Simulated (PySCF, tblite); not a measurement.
# C3H9N: protonation, part 2 of 2

tblite 0.8.0 and PySCF 2.14.0. Atoms count from 0. The steps go on from the part before.

## 11. Single point (C₃H₁₀N+): wB97X-D3(BJ)/def2-TZVP

Geometry: PBE0-D3(BJ)/def2-SVP.

What the job is given:

```
{"job": {"kind": "sp", "xc": "wB97X", "basis": "def2-TZVP", "d3": "d3bj", "grid": 2}, "charge": 1, "multiplicity": 1}
C      1.419128     0.053474     0.517715
C      0.445475    -0.919452    -0.101781
N     -0.642042    -0.234435    -0.886539
C     -1.585503     0.599845    -0.096476
H      1.897352     0.695978    -0.238138
H      0.960388     0.685517     1.290822
H      2.219650    -0.520149     1.005627
H      0.947368    -1.594793    -0.809792
H     -0.063103    -1.537712     0.652443
H     -0.205212     0.346320    -1.614568
H     -2.050896    -0.028012     0.673418
H     -2.354359     1.003945    -0.766493
H     -1.035211     1.421924     0.374266
H     -1.175583    -0.949284    -1.396310
```

Standard output:

```text
coarse grid: 10520 points
cycle   1  E = -174.9787603155  dE =  6.392e-01  |g| = 3.956e-01  |ddm| = 2.283e+00
cycle   2  E = -175.0044460935  dE = -2.569e-02  |g| = 3.279e-01  |ddm| = 5.133e-01
cycle   3  E = -175.0253496474  dE = -2.090e-02  |g| = 4.006e-02  |ddm| = 1.621e-01
cycle   4  E = -175.0256859880  dE = -3.363e-04  |g| = 1.313e-02  |ddm| = 5.631e-02
cycle   5  E = -175.0257248049  dE = -3.882e-05  |g| = 3.464e-03  |ddm| = 1.427e-02
cycle   6  E = -175.0257276494  dE = -2.845e-06  |g| = 5.487e-04  |ddm| = 4.941e-03
final grid: 98336 points
cycle   7  E = -175.0101234106  dE = -4.780e-05  |g| = 2.855e-03  |ddm| = 2.477e-02
cycle   8  E = -175.0101247661  dE = -1.356e-06  |g| = 1.648e-03  |ddm| = 3.054e-03
cycle   9  E = -175.0101253636  dE = -5.976e-07  |g| = 2.326e-04  |ddm| = 1.055e-03
cycle  10  E = -175.0101253812  dE = -1.757e-08  |g| = 5.093e-05  |ddm| = 2.966e-04
cycle  11  E = -175.0101253819  dE = -7.365e-10  |g| = 1.890e-05  |ddm| = 5.891e-05
converged SCF energy = -175.0101253819
```

Wall time 6.9 s (1 thread of Arm Neoverse V2, shared host); peak memory 0.63 GiB.

## 12. Single point (C₃H₉N): wB97X-D3(BJ)/def2-TZVP in benzonitrile

Geometry: PBE0-D3(BJ)/def2-SVP.

What the job is given:

```
{"job": {"kind": "sp", "xc": "wB97X", "basis": "def2-TZVP", "d3": "d3bj", "grid": 2, "solvent": "benzonitrile"}, "charge": 0, "multiplicity": 1}
C      1.445548     0.048482     0.527775
C      0.421220    -0.869417    -0.135985
N     -0.637788    -0.226862    -0.881749
C     -1.549791     0.579504    -0.110878
H      1.957111     0.675804    -0.220857
H      0.979847     0.720944     1.264790
H      2.216316    -0.535033     1.055144
H      0.944058    -1.562182    -0.817497
H     -0.049460    -1.508386     0.632623
H     -0.250389     0.309596    -1.654152
H     -2.054743    -0.050416     0.640778
H     -2.334525     0.985280    -0.767735
H     -1.098264     1.436205     0.434463
```

Standard output:

```text
final grid: 92968 points
cycle   1  E = -174.6390251829  dE = -4.608e-04  |g| = 1.197e-02  |ddm| = 1.153e-01
cycle   2  E = -174.6390724775  dE = -4.729e-05  |g| = 8.321e-03  |ddm| = 3.593e-02
cycle   3  E = -174.6390879978  dE = -1.552e-05  |g| = 2.325e-03  |ddm| = 8.273e-03
cycle   4  E = -174.6390912178  dE = -3.220e-06  |g| = 6.820e-04  |ddm| = 9.166e-03
cycle   5  E = -174.6390915733  dE = -3.555e-07  |g| = 1.677e-04  |ddm| = 3.549e-03
cycle   6  E = -174.6390915909  dE = -1.769e-08  |g| = 6.877e-05  |ddm| = 6.832e-04
cycle   7  E = -174.6390915949  dE = -3.912e-09  |g| = 1.052e-05  |ddm| = 4.358e-04
converged SCF energy = -174.6390915949
```

It took 6.7 s on 1 thread of Arm Neoverse V2, shared host; peak memory 0.71 GiB.

## 13. Single point (C₃H₁₀N+): wB97X-D3(BJ)/def2-TZVP in benzonitrile

Geometry: PBE0-D3(BJ)/def2-SVP.

What the job is given:

```
{"job": {"kind": "sp", "xc": "wB97X", "basis": "def2-TZVP", "d3": "d3bj", "grid": 2, "solvent": "benzonitrile"}, "charge": 1, "multiplicity": 1}
C      1.419128     0.053474     0.517715
C      0.445475    -0.919452    -0.101781
N     -0.642042    -0.234435    -0.886539
C     -1.585503     0.599845    -0.096476
H      1.897352     0.695978    -0.238138
H      0.960388     0.685517     1.290822
H      2.219650    -0.520149     1.005627
H      0.947368    -1.594793    -0.809792
H     -0.063103    -1.537712     0.652443
H     -0.205212     0.346320    -1.614568
H     -2.050896    -0.028012     0.673418
H     -2.354359     1.003945    -0.766493
H     -1.035211     1.421924     0.374266
H     -1.175583    -0.949284    -1.396310
```

Standard output:

```text
final grid: 98336 points
cycle   1  E = -175.1099258207  dE = -1.745e-03  |g| = 1.916e-02  |ddm| = 1.706e-01
cycle   2  E = -175.1100522587  dE = -1.264e-04  |g| = 1.279e-02  |ddm| = 4.735e-02
cycle   3  E = -175.1100876828  dE = -3.542e-05  |g| = 3.519e-03  |ddm| = 1.081e-02
cycle   4  E = -175.1100931419  dE = -5.459e-06  |g| = 8.558e-04  |ddm| = 9.601e-03
cycle   5  E = -175.1100933952  dE = -2.532e-07  |g| = 2.778e-04  |ddm| = 1.885e-03
cycle   6  E = -175.1100934159  dE = -2.078e-08  |g| = 3.739e-05  |ddm| = 3.711e-04
cycle   7  E = -175.1100934168  dE = -8.769e-10  |g| = 9.988e-06  |ddm| = 1.685e-04
converged SCF energy = -175.1100934168
```

Run time: 7.6 s. Hardware: 1 thread of Arm Neoverse V2, shared host; peak memory 0.74 GiB.

## 14. Single point (C3H9N): wB97X-D3(BJ)/def2-TZVP in acetonitrile

Geometry: PBE0-D3(BJ)/def2-SVP.

What the job is given:

```
{"job": {"kind": "sp", "xc": "wB97X", "basis": "def2-TZVP", "d3": "d3bj", "grid": 2, "solvent": "acetonitrile"}, "charge": 0, "multiplicity": 1}
C      1.445548     0.048482     0.527775
C      0.421220    -0.869417    -0.135985
N     -0.637788    -0.226862    -0.881749
C     -1.549791     0.579504    -0.110878
H      1.957111     0.675804    -0.220857
H      0.979847     0.720944     1.264790
H      2.216316    -0.535033     1.055144
H      0.944058    -1.562182    -0.817497
H     -0.049460    -1.508386     0.632623
H     -0.250389     0.309596    -1.654152
H     -2.054743    -0.050416     0.640778
H     -2.334525     0.985280    -0.767735
H     -1.098264     1.436205     0.434463
```

Standard output:

```text
final grid: 92968 points
cycle   1  E = -174.6391230636  dE = -4.797e-04  |g| = 1.219e-02  |ddm| = 1.175e-01
cycle   2  E = -174.6391726989  dE = -4.964e-05  |g| = 8.452e-03  |ddm| = 3.690e-02
cycle   3  E = -174.6391887894  dE = -1.609e-05  |g| = 2.387e-03  |ddm| = 8.486e-03
cycle   4  E = -174.6391922005  dE = -3.411e-06  |g| = 6.961e-04  |ddm| = 9.477e-03
cycle   5  E = -174.6391925703  dE = -3.698e-07  |g| = 1.716e-04  |ddm| = 3.621e-03
cycle   6  E = -174.6391925888  dE = -1.844e-08  |g| = 7.013e-05  |ddm| = 6.973e-04
cycle   7  E = -174.6391925928  dE = -4.070e-09  |g| = 1.071e-05  |ddm| = 4.454e-04
converged SCF energy = -174.6391925928
```

Wall time 6.8 s (1 thread of Arm Neoverse V2, shared host); peak memory 0.71 GiB.

## 15. Single point (C₃H₁₀N+): wB97X-D3(BJ)/def2-TZVP in acetonitrile

Geometry: PBE0-D3(BJ)/def2-SVP.

What the job is given:

```
{"job": {"kind": "sp", "xc": "wB97X", "basis": "def2-TZVP", "d3": "d3bj", "grid": 2, "solvent": "acetonitrile"}, "charge": 1, "multiplicity": 1}
C      1.419128     0.053474     0.517715
C      0.445475    -0.919452    -0.101781
N     -0.642042    -0.234435    -0.886539
C     -1.585503     0.599845    -0.096476
H      1.897352     0.695978    -0.238138
H      0.960388     0.685517     1.290822
H      2.219650    -0.520149     1.005627
H      0.947368    -1.594793    -0.809792
H     -0.063103    -1.537712     0.652443
H     -0.205212     0.346320    -1.614568
H     -2.050896    -0.028012     0.673418
H     -2.354359     1.003945    -0.766493
H     -1.035211     1.421924     0.374266
H     -1.175583    -0.949284    -1.396310
```

Standard output:

```text
final grid: 98336 points
cycle   1  E = -175.1111241562  dE = -1.804e-03  |g| = 1.949e-02  |ddm| = 1.730e-01
cycle   2  E = -175.1112564441  dE = -1.323e-04  |g| = 1.297e-02  |ddm| = 4.838e-02
cycle   3  E = -175.1112930121  dE = -3.657e-05  |g| = 3.612e-03  |ddm| = 1.106e-02
cycle   4  E = -175.1112987902  dE = -5.778e-06  |g| = 8.714e-04  |ddm| = 9.894e-03
cycle   5  E = -175.1112990532  dE = -2.630e-07  |g| = 2.831e-04  |ddm| = 1.920e-03
cycle   6  E = -175.1112990749  dE = -2.163e-08  |g| = 3.825e-05  |ddm| = 3.813e-04
cycle   7  E = -175.1112990758  dE = -9.220e-10  |g| = 1.020e-05  |ddm| = 1.738e-04
converged SCF energy = -175.1112990758
```

It took 7.6 s on 1 thread of Arm Neoverse V2, shared host; peak memory 0.74 GiB.

## 16. Protonation: wB97X-D3(BJ)/def2-TZVP

This step combines the energies above: geometries from PBE0-D3(BJ)/def2-SVP, zero-point and thermal terms from PBE0-D3(BJ)/def2-SVP.

What the job is given:

```
{"job": {"kind": "pa", "geom": {"xc": "PBE0", "basis": "def2-SVP", "d3": "d3bj", "grid": 1}, "hess": 1, "level": {"xc": "wB97X", "basis": "def2-TZVP", "d3": "d3bj", "solvents": ["benzonitrile", "acetonitrile"]}}, "charge": 0, "multiplicity": 1}
C      1.445548     0.048482     0.527775
C      0.421220    -0.869417    -0.135985
N     -0.637788    -0.226862    -0.881749
C     -1.549791     0.579504    -0.110878
H      1.957111     0.675804    -0.220857
H      0.979847     0.720944     1.264790
H      2.216316    -0.535033     1.055144
H      0.944058    -1.562182    -0.817497
H     -0.049460    -1.508386     0.632623
H     -0.250389     0.309596    -1.654152
H     -2.054743    -0.050416     0.640778
H     -2.334525     0.985280    -0.767735
H     -1.098264     1.436205     0.434463
```

Output (the driver's rows laid out field by field):

```text
protonation site by site, wB97X-D3(BJ)/def2-TZVP // PBE0-D3(BJ)/def2-SVP

row 1
  formula                 C3H10N
  charge                  1
  multiplicity            1
  smiles                  CC[NH2+]C
  kept                    yes
  pieces                  1
  point_group             C1
  atom                    2
  element                 N
  electronic              986.87
  enthalpy                951.96
  free_energy             919.86
  solution                benzonitrile 1169.6, acetonitrile 1172.5
  share_gas               1.0
  share_solution          benzonitrile 1.0, acetonitrile 1.0
```

It took 6.1 min on 1 thread of Arm Neoverse V2, shared host; peak memory 0.74 GiB.

Energy given off on adding a proton (kJ/mol, gas phase, 298 K for the thermal columns):

```csv
site,product,electronic,enthalpy,free energy
N2,CC[NH2+]C,986.9,952.0,919.9
```

Free energies in a continuum (kJ/mol, same sign; the bare proton is left unsolvated, so these are no solution acidities or basicities): acetonitrile: N2 1172.5; benzonitrile: N2 1169.6.

## 17. Single point (C₃H₁₀N+): wB97X-D3(BJ)/def2-SV(P)

Geometry: PBE0-D3(BJ)/def2-SVP.

What the job is given:

```
{"job": {"kind": "sp", "xc": "wB97X", "basis": "def2-SV(P)", "d3": "d3bj", "grid": 2}, "charge": 1, "multiplicity": 1}
C      1.419128     0.053474     0.517715
C      0.445475    -0.919452    -0.101781
N     -0.642042    -0.234435    -0.886539
C     -1.585503     0.599845    -0.096476
H      1.897352     0.695978    -0.238138
H      0.960388     0.685517     1.290822
H      2.219650    -0.520149     1.005627
H      0.947368    -1.594793    -0.809792
H     -0.063103    -1.537712     0.652443
H     -0.205212     0.346320    -1.614568
H     -2.050896    -0.028012     0.673418
H     -2.354359     1.003945    -0.766493
H     -1.035211     1.421924     0.374266
H     -1.175583    -0.949284    -1.396310
```

Standard output:

```text
coarse grid: 10520 points
cycle   1  E = -174.7286609044  dE =  6.631e-01  |g| = 3.921e-01  |ddm| = 3.175e+00
cycle   2  E = -174.7561984184  dE = -2.754e-02  |g| = 3.133e-01  |ddm| = 7.602e-01
cycle   3  E = -174.7763329065  dE = -2.013e-02  |g| = 3.745e-02  |ddm| = 2.312e-01
cycle   4  E = -174.7766697047  dE = -3.368e-04  |g| = 1.320e-02  |ddm| = 6.301e-02
cycle   5  E = -174.7767121908  dE = -4.249e-05  |g| = 2.592e-03  |ddm| = 1.493e-02
cycle   6  E = -174.7767140024  dE = -1.812e-06  |g| = 3.697e-04  |ddm| = 4.009e-03
final grid: 98336 points
cycle   7  E = -174.7905033916  dE = -1.542e-05  |g| = 2.069e-03  |ddm| = 8.884e-03
cycle   8  E = -174.7905041991  dE = -8.075e-07  |g| = 1.277e-03  |ddm| = 3.161e-03
cycle   9  E = -174.7905046000  dE = -4.009e-07  |g| = 1.270e-04  |ddm| = 1.105e-03
cycle  10  E = -174.7905046065  dE = -6.511e-09  |g| = 2.510e-05  |ddm| = 2.000e-04
converged SCF energy = -174.7905046065
```

Run time: 1.8 s. Hardware: 1 thread of Arm Neoverse V2, shared host.

Energy -174.790505 Eh. This run belongs to a set with a faulty input, which the set's summary names.

## 18. Protonation: wB97X-D3(BJ)/def2-TZVP

This step combines the energies above: geometries from PBE0-D3(BJ)/def2-SVP, zero-point and thermal terms from PBE0-D3(BJ)/def2-SVP.

What the job is given:

```
{"job": {"kind": "pa", "geom": {"xc": "PBE0", "basis": "def2-SVP", "d3": "d3bj", "grid": 1}, "hess": 1, "level": {"xc": "wB97X", "basis": "def2-TZVP", "d3": "d3bj", "basis_products": "def2-SV(P)"}}, "charge": 0, "multiplicity": 1}
C      1.445548     0.048482     0.527775
C      0.421220    -0.869417    -0.135985
N     -0.637788    -0.226862    -0.881749
C     -1.549791     0.579504    -0.110878
H      1.957111     0.675804    -0.220857
H      0.979847     0.720944     1.264790
H      2.216316    -0.535033     1.055144
H      0.944058    -1.562182    -0.817497
H     -0.049460    -1.508386     0.632623
H     -0.250389     0.309596    -1.654152
H     -2.054743    -0.050416     0.640778
H     -2.334525     0.985280    -0.767735
H     -1.098264     1.436205     0.434463
```

Output (the driver's rows laid out field by field):

```text
protonation site by site, wB97X-D3(BJ)/def2-TZVP // PBE0-D3(BJ)/def2-SVP

row 1
  formula                 C3H10N
  charge                  1
  multiplicity            1
  smiles                  CC[NH2+]C
  kept                    yes
  pieces                  1
  point_group             C1
  atom                    2
  element                 N
  electronic              410.26
  enthalpy                375.34
  free_energy             343.25
  share_gas               1.0
```

Wall time 8.4 s (1 thread of Arm Neoverse V2, shared host).

What is wrong: the input is at fault (the products take a smaller basis than the parent), so its values are no properties of the molecule.

## 19. Results

What follows sums up all 2 parts.

```
                                          quantity                               value
         strongest single infrared mode (GFN2-xTB)                2866 cm⁻¹, 91 km/mol
                      zero-point energy (GFN2-xTB)                       74.5 kcal/mol
                                       point group                                  C1
              rotational constants (main isotopes)               14.86, 4.95, 4.30 GHz
             surface potential, least and greatest                  -1.63 V and 1.24 V
proton affinity (−ΔH), N2 (wB97X-D3(BJ)/def2-TZVP)                        952.0 kJ/mol
                                              runs  0 failed, 1 ended on unsound input
```

In words: No mode is imaginary among the 33: a minimum at this level. The strongest single mode, at 2866 cm⁻¹, moves mainly H12. Unscaled tight-binding wavenumbers are off by several per cent, some by more. Its intensities can rank the bands wrongly. The optimisation took 3 steps and gained 0.038 eV; among the close pairs (by a distance rule), C0–H6 changed most, from 1.087 to 1.101 Å (PBE0/def2-SVP). The proton affinity (−ΔH) at N2 is 952.0 kJ/mol at wB97X-D3(BJ)/def2-TZVP; zero-point and thermal terms move it by -34.9 kJ/mol from the electronic value.
